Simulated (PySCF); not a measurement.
**CH2 (SMILES [CH2]): UMP2/SBKJC (core potential)**

Aim: the energy change on altering one bond length of CH2 at UMP2/SBKJC (core potential), from 2 runs. The job is set up through a Python script.

The calculation is run with PySCF 2.14.0.

## (1) The molecule

The species is CH2 (3 atoms), typed as a triplet with charge 0. As SMILES, `[CH2]`. The shape is that of a GFN2-xTB optimisation.

Bond lengths: C1–H2 1.062 Å, C1–H3 1.062 Å. Angles: H2–C1–H3 135.1°.

## (2) The energy at UMP2/SBKJC (core potential)

job.py

```python
from pyscf import gto, mp

system = gto.M(
    atom=[
    ('C', (0.161210, -0.206190, 0.067950)),
    ('H', (0.548430, 0.731710, 0.380840)),
    ('H', (-0.709640, -0.525520, -0.448790)),
],
    spin=2,
    max_memory=1860,
    basis='sbkjc',
    ecp={'C': 'sbkjc'},
    verbose=4,
)

mf = system.UHF()
mf.conv_tol = 1e-10
mf.kernel()
if not mf.converged:
    mf = mf.newton().run(mf.mo_coeff, mf.mo_occ)

pt = mp.MP2(mf).run()
etot = pt.e_tot
print(f'total energy: {etot:.8f} hartree')
```

Run with:

```console
$ OMP_NUM_THREADS=1 python job.py
```

What it wrote:

```text
PySCF version 2.14.0

[INPUT] num. atoms = 3
[INPUT] num. electrons = 6
[INPUT] charge = 0
[INPUT] spin (= nelec alpha-beta = 2S) = 2
[INPUT] symmetry False subgroup None
[INPUT] Mole.unit = angstrom
[INPUT] Symbol           X                Y                Z      unit          X                Y                Z       unit  Magmom
[INPUT]  1 C      0.161210000000  -0.206190000000   0.067950000000 AA    0.304642748541  -0.389642629624   0.128406890164 Bohr   0.0
[INPUT]  2 H      0.548430000000   0.731710000000   0.380840000000 AA    1.036382498495   1.382731502606   0.719683297279 Bohr   0.0
[INPUT]  3 H     -0.709640000000  -0.525520000000  -0.448790000000 AA   -1.341025247036  -0.993088872981  -0.848090187444 Bohr   0.0

nuclear repulsion = 4.25663000707096
number of shells = 8
number of NR pGTOs = 22
number of NR cGTOs = 12
basis = sbkjc
ecp = {'C': 'sbkjc'}

******** <class 'pyscf.scf.uhf.UHF'> ********
method = UHF
initial guess = minao
damping factor = 0
level_shift factor = 0
DIIS = <class 'pyscf.scf.diis.CDIIS'>
diis_start_cycle = 1
diis_space = 8
diis_damp = 0
SCF conv_tol = 1e-10
SCF conv_tol_grad = None
SCF max_cycles = 50
direct_scf = True
direct_scf_tol = 1e-13
number electrons alpha = 4  beta = 2
Set gradient conv threshold to 1e-05
init E= -5.75090246254457
[... the frontier-level lines of each cycle are left out ...]


cycle= 1 E= -6.44942937935399  delta_E= -0.699  |g|= 0.263  |ddm|= 1.44
cycle= 2 E= -6.52037816332905  delta_E= -0.0709  |g|= 0.0838  |ddm|= 0.44
cycle= 3 E= -6.52642042701864  delta_E= -0.00604  |g|= 0.0344  |ddm|= 0.0862
cycle= 4 E= -6.52842463732717  delta_E= -0.002  |g|= 0.0113  |ddm|= 0.0762
cycle= 5 E= -6.52865546780931  delta_E= -0.000231  |g|= 0.0023  |ddm|= 0.035
cycle= 6 E= -6.52866464318514  delta_E= -9.18e-06  |g|= 0.000511  |ddm|= 0.00749
cycle= 7 E= -6.52866511235254  delta_E= -4.69e-07  |g|= 7.91e-05  |ddm|= 0.00179
cycle= 8 E= -6.52866512169363  delta_E= -9.34e-09  |g|= 1.8e-05  |ddm|= 0.000262
cycle= 9 E= -6.52866512226807  delta_E= -5.74e-10  |g|= 2.3e-06  |ddm|= 8.47e-05
cycle= 10 E= -6.52866512227562  delta_E= -7.55e-12  |g|= 2.97e-07  |ddm|= 5.63e-06
Extra cycle  E= -6.52866512227576  delta_E= -1.35e-13  |g|= 1.35e-07  |ddm|= 6.48e-07
converged SCF energy = -6.52866512227576  <S^2> = 2.0144948  2S+1 = 3.0096477

******** <class 'pyscf.mp.ump2.UMP2'> ********
nocc = (np.int64(4), np.int64(2)), nmo = (12, 12)
E(UMP2) = -6.57343984893136  E_corr = -0.044774726655603
E(SCS-UMP2) = -6.57526165312289  E_corr = -0.0465965308471394
E_corr(same-spin) = -0.00823054746875096
E_corr(oppo-spin) = -0.0365441791868521
total energy: -6.57343985 hartree
```

Wall time 0.8 s (1 thread of Arm Neoverse V1, shared host); peak memory 0.12 GiB.

## (3) The distorted shape at the same level

input.py

```python
from pyscf import gto, mp

mol = gto.Mole()
mol.atom = '''
C      1.621177     0.093114     0.909605
H      2.352917     1.865488     1.500881
H     -1.341025    -0.993089    -0.848090
'''
mol.verbose = 3
mol.max_memory = 1860
mol.unit = 'bohr'
mol.basis = 'sbkjc'
mol.ecp = {'C': 'sbkjc'}
mol.spin = 2
mol.build()

hf = mol.UHF()
hf.conv_tol = 1e-10
hf.kernel()
if not hf.converged:
    hf = hf.newton().run(hf.mo_coeff, hf.mo_occ)

pt = mp.MP2(hf).run()
e_tot = pt.e_tot
print('Final energy', e_tot)
```

Run with:

```console
$ OMP_NUM_THREADS=1 python input.py
```

What it wrote:

```text
WARN: HOMO 0.0345195436253363 >= LUMO -0.0741243211310618

converged SCF energy = -6.3911316237918  <S^2> = 2.2504229  2S+1 = 3.1625451
E(UMP2) = -6.43243331350846  E_corr = -0.0413016897166649
E(SCS-UMP2) = -6.43537448618967  E_corr = -0.0442428623978741
Final energy -6.432433313508462
```

Wall time 0.8 s (1 thread of Arm Neoverse V1, shared host); peak memory 0.12 GiB.

## (4) Outcome

Level: UMP2/SBKJC (core potential).

```
                                                                   quantity        value
                                                  first shape: total energy  -6.57344 Eh
                          first shape: dipole moment (Hartree–Fock density)       0.78 D
    first shape: HOMO energy (Hartree–Fock orbitals) (highest over α and β)    -10.98 eV
     first shape: LUMO energy (Hartree–Fock orbitals) (lowest over α and β)      3.24 eV
                                            first shape: correlation energy    -44.8 mEh
                                                          first shape: ⟨S²⟩        2.014
                                              distorted shape: total energy  -6.43243 Eh
                      distorted shape: dipole moment (Hartree–Fock density)       1.35 D
distorted shape: HOMO energy (Hartree–Fock orbitals) (highest over α and β)    -11.23 eV
 distorted shape: LUMO energy (Hartree–Fock orbitals) (lowest over α and β)      1.99 eV
                                        distorted shape: correlation energy    -41.3 mEh
                                                      distorted shape: ⟨S²⟩        2.250
          energy change with the C1–H3 bond stretched from 1.062 to 1.911 Å     3.837 eV
```

**Reading.** With the C1–H3 bond stretched from 1.062 to 1.911 Å the energy rises by 3.84 eV (88 kcal/mol). The first shape isn't relaxed at this level, so the change isn't measured from a minimum. Mulliken charges (first shape) of the mean-field density run from -0.30 on C1 to +0.15 on H3. ⟨S²⟩ (distorted shape) is 2.25 where a pure triplet has 2.00: the reference is spin-contaminated.
